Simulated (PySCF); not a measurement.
## NMR data sheet: C5H6O

```yaml
Formula: C5H6O
SMILES: Cc1ccco1
InChI: InChI=1S/C5H6O/c1-5-3-2-4-6-5/h2-4H,1H3
Point_group_of_the_computed_structure: Cs
Degrees_of_unsaturation: 3
Carbon_signals: 5
Proton_signals: 4
```

Numbering as in the mapped SMILES `[CH3:1][c:2]1[cH:3][cH:4][cH:5][o:6]1` (H(Xn): hydrogen on atom n).

How the numbers were obtained: shielding tensors at PBE0/pcSseg-1 (GIAO), B3LYP/pcJ-1 coupling constants (without the spin–dipole term), structure optimised with GFN2-xTB, in PySCF 2.14.0 with density-fitted response routines (non-relativistic, rapidly exchanging positions averaged, isolated molecule, single conformer).

Scale: $^{1}$H (σref 31.72) and $^{13}$C (σref 186.93) vs TMS; $^{17}$O (σref 336.08) vs H2O (reference shieldings calculated alike).

```tsv
carbon	δC, type	δH (multiplicity, J in Hz)	HMBC from (abs. J ≥ 3 Hz)	span of the C tensor (ppm)
C1	16.4, CH3	2.43 (d, 1.2)	–	30
C2	157.1, C	–	H(C5), H(C4), H(C3), H(C1)	147
C3	113.5, CH	6.28 (dq, 3.9, 1.2)	H(C5), H(C4), H(C1)	165
C4	117.2, CH	6.52 (dd, 3.9, 2.4)	H(C5), H(C3)	180
C5	145.8, CH	7.43 (d, 2.4)	H(C4), H(C3)	145
```

Other nuclei:
| atoms | nucleus | environment | δ (ppm) | σ (ppm) |
| --- | --- | --- | --- | --- |
| O6 | $^{17}$O | aromatic ring oxygen | 307.7 | 28.4 |

Selected couplings (Hz, signed; the shortest-range and largest first, 30 at most; isotopes $^{13}$C, $^{1}$H): $^{1}J$(C5,H(C5)) 207.6, $^{1}J$(C4,H(C4)) 180.1, $^{1}J$(C3,H(C3)) 179.7, $^{1}J$(C1,H(C1)) 134.4, $^{1}J$(C2,C3) 76.6, $^{1}J$(C4,C5) 74.5, $^{1}J$(C1,C2) 57.3, $^{1}J$(C3,C4) 55.6, $^{2}J$(C1,C3) 6.7, $^{2}J$(C2,C5) 3.7, $^{2}J$(C2,C4) 2.5, $^{2}J$(C3,C5) 1.6, $^{3}J$(H(C3),H(C4)) 3.9, $^{3}J$(C1,C4) 2.6, $^{3}J$(C1,C5) 2.6, $^{3}J$(H(C4),H(C5)) 2.4, $^{4}J$(H(C1),H(C3)) -1.2.

1. Carbon types of the structure: 1 × C, 3 × CH, 1 × CH3, which accounts for all hydrogens.
2. δC 157.1: substituted aromatic carbon next to the ring oxygen.
3. δC 145.8: aromatic CH next to the ring oxygen.
4. δC 117.2, 113.5: aromatic CH.
5. δH 6.52, 6.28: hydrogen on an aromatic CH; it sits in the deshielding region of the aromatic ring current.
6. δH 2.43: hydrogen on a methyl carbon on an aromatic ring; benzylic-type position, deshielded by the ring.
7. The protons at 6.28 and 6.52 share a coupling of 3.9 Hz (vicinal, an ortho-type coupling).

Splittings below 1 Hz are ignored in the labels, and close J values are merged. Unscaled 3J(H,H) at this level run about 10 % above measured values. Shifts are as computed. Against solution values, carbons near 30 ppm lie about +3 ppm off and those near 130 ppm about +5 ppm. Of 1211 compounds with measured shifts, 218 miss one by over three times the rms of a fit or turn the order of signals round; such compounds aren't used in these exercises. Unscaled 17O shifts of doubly bonded oxygen tend to come out too high, by tens of ppm or more. Experimental scales use liquid or dissolved standards, which lie at an offset from isolated H2O (liquid H2O: subtract about 36 ppm).

Wall time of the runs with 12 atoms in the input: PBE0/pcSseg-1 NMR shielding, 11 s; B3LYP/pcJ-1 indirect spin-spin coupling, 24 s. They ran on one thread (processor not recorded). Each time covers all that its run computed.
